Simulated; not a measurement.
This script for an active-space calculation of CS with the program's Python interface holds a mistake.

`cas_cs.py`:
```python
import warnings

import dft as az

GEOMETRY = """
C     0.89920    0.00000    0.00000
S    -0.89920    0.00000    0.00000
"""

warnings.simplefilter("ignore", az.DeckWarning)

cs = az.Crystal.molecule()
for line in GEOMETRY.strip().splitlines():
    symbol, *xyz = line.split()
    cs = cs.atom(symbol, [float(v) for v in xyz])

model = cs.calculation().basis("def2-SVP").correlation(active_electrons=4, active_orbitals=4)
for method in [None]:
    rep = (model if method is None else model.correlation(method)).run().report
    space = rep["configurations"]
    state = space["states"][0]
    print(method or "casscf", f"total {rep['free_energy_ev'] / 27.211386246:.6f} Ha, active-space state {state['energy']['hartree']:.6f} Ha, mean field {rep['reference_energy_ev'] / 27.211386246:.6f} Ha")
    print("  determinants", state["n_determinants"], " natural occupations", [round(n, 3) for n in space["natural_occupations"]])
```

```console
$ python cas_cs.py
Traceback (most recent call last):
  File "cas_cs.py", line 17, in <module>
    model = cs.calculation().basis("def2-SVP").correlation(active_electrons=4, active_orbitals=4)
            ~~~~~~~~~~~~~~~~~~~~~~^^^^^^^^^^^^
  ...
dft.errors.InputError: .basis: cutoff (an energy: a number in eV, or e.g. 30 * az.Ry) is a number, got 'def2-SVP'
```
(Library frames cut from the traceback.)

Find the fault and give the corrected script.

The fault: the basis name must go under gaussian=. Mended:

```diff
--- before
+++ after
@@ -16,3 +16,3 @@
 
-model = cs.calculation().basis("def2-SVP").correlation(active_electrons=4, active_orbitals=4)
+model = cs.calculation().basis(gaussian="def2-SVP").correlation(active_electrons=4, active_orbitals=4)
 for method in [None]:
```

After the fix:

```console
$ python cas_cs.py
casscf total -435.168625 Ha, active-space state -435.168625 Ha, mean field -435.101169 Ha
  determinants 36  natural occupations [1.894, 1.894, 0.106, 0.106]
```

What to keep in mind:
- Total energies depend on the basis set; only differences at equal settings carry meaning.
- The geometry is a force-field or estimated start, not a minimum of this method, and the basis set is short of its limit. The active space starts as a window about the frontier orbitals and is then optimised, not chosen by chemistry.
- Finished in 0.7 s on 1 thread of Arm Neoverse V1, on a shared host, peak memory 0.13 GiB.
